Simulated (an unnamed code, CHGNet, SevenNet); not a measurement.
## Lattice parameter a of chalcopyrite AgInSe2 at several levels of theory

No measured value is used here.

| level (code) | value (Å) |
|---|---|
| CHGNet 0.3.0 | 6.218 |
| SevenNet-l3i5 | 6.212 |
| PBE (unnamed code) | 6.194 |
| PBEsol (unnamed code) | 6.062 |
| r²SCAN (unnamed code) | … |

Fill in the missing entries.


- r²SCAN (unnamed code), value (Å): 6.148

CHGNet 0.3.0, SevenNet-l3i5, PBE: the relaxation could not lower the start's symmetry, so the cell can be a saddle point above a distorted one. Cutoffs differ between the levels. The unnamed code's density-functional and Hartree–Fock values are scalar-relativistic unless marked +SOC, with PAW data made under PBE.

Machine-learned potentials (CHGNet 0.3.0, SevenNet-l3i5) are trained on DFT data: a solid inside that data is no test of them.
